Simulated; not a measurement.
System: hydrogen cyanide, CHN (charge 0, singlet). SMILES: N#C
Geometry: optimised at B3LYP-D3(BJ)/def2-TZVP.

Wanted: atomisation energy, in kcal/mol. Set-up: UHF or UKS for open shells; atomisation electronic, to ground-state atoms; no spin-orbit coupling; frozen cores in correlated levels; non-relativistic; no dispersion term unless named; six Cartesian d functions in 6-31G* and its kin unless marked 5d. CBS(X,Y): correlation extrapolated as X^-3; Hartree-Fock from the larger set (for Q and 5 zeta extrapolated as (X+1)exp(-9√X)). First-principles rows: single points at B3LYP-D3(BJ) geometries.

```
species    coefficient  E at PBE/6-31G*, Eh  E at PBE0/def2-TZVPD, Eh
---------  -----------  ----------------------------  ---------------------------------
C#N (CHN)           -1                     -93.30637                          -93.34568
C atom              +1                     -37.78288                          -37.80543
H atom              +1                      -0.49743                           -0.50104
N atom              +1                     -54.51279                          -54.54388
```

Coupled cluster is a level with limits of its own, used here on species with T1 under 0.025 (0.045 for open shells) and stable references: CCSD(T)/CBS(cc-pVQZ,cc-pV5Z). Value to compare with, CCSD(T)/CBS(cc-pVQZ,cc-pV5Z): 311.3 kcal/mol. 1 Eh = 627.5095 kcal/mol.

Problem. Work the quantity out at each level, and compare with CCSD(T)/CBS(cc-pVQZ,cc-pV5Z).

Solution. 
- PBE/6-31G*: the sum of coefficient times E is 0.51327 Eh, or 322.08 kcal/mol. Result: 322.1 kcal/mol. Its difference against CCSD(T)/CBS(cc-pVQZ,cc-pV5Z) is 10.8 kcal/mol.
- PBE0/def2-TZVPD: the sum of coefficient times E is 0.49533 Eh, or 310.82 kcal/mol. Result: 310.8 kcal/mol. Its difference against CCSD(T)/CBS(cc-pVQZ,cc-pV5Z) is -0.5 kcal/mol.
